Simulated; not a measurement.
## Calibrating B3LYP/6-31G* (spherical functions) on N-containing molecules

The atomisation enthalpy at 298 K in kJ/mol of 6 N-containing molecules: x at B3LYP/6-31G* (spherical functions), y from tabulated heats of molecules and atoms (CRC Handbook of Chemistry and Physics). Shapes, held fixed at every level: PBE0-D4/def2-TZVP. Flexible molecules stand in one conformer, not always the lowest. Computed values hold a harmonic thermal term (PBE/def2-SVP, PBE0-D4/def2-TZVP) and the atoms' spin-orbit lowering. Programs: an electronic-structure code.

| molecule | x (kJ/mol) | y (kJ/mol) |
| --- | --- | --- |
| CH6N2 (methylhydrazine) | 2853 | 2875 |
| C3H5N (isocyanoethane) | 3549 | 3571 |
| C3H5N (propanenitrile) | 3641 | 3661 |
| C4H5N (3-butenenitrile) | 4240 | 4270 |
| C4H4N2 (pyrazine) | 4487 | ? |
| C4H11N (tert-butylamine) | 5816 | 5859 |

Fit y = c + s·x to the known rows and predict y for C4H4N2.


1. Means of the 5 rows: x = 4019.80, y = 4047.2.
2. Σ(Δx)² = 5001387, Σ(Δx·Δy) = 5041626, so the slope is 5041626/5001387 = 1.008.
3. Intercept: 4047.2 − (1.008) × 4019.80 = -4.8. The largest residual of the fit is 4.4.
4. C4H4N2: -4.8 + 1.008 × 4487 = 4518 kJ/mol.

The tabulated heats give 4488 kJ/mol, so the prediction is off by +30 kJ/mol, more than the largest residual. Uncorrected, B3LYP/6-31G* (spherical functions) misses it by -1 kJ/mol, and the other rows by 27 on average. The line makes this one worse. Left out in turn, the other rows are missed by 5 kJ/mol on average, so the withheld one doesn't follow the line.

Run times: 37 timed runs behind this took 0.08 s to 5.1 min of wall time each (median 3.3 s), on 1 to 4 threads of various Arm Neoverse and Intel Xeon processors (where recorded). Some hosts were shared, so the times are rough. The program was a development build.
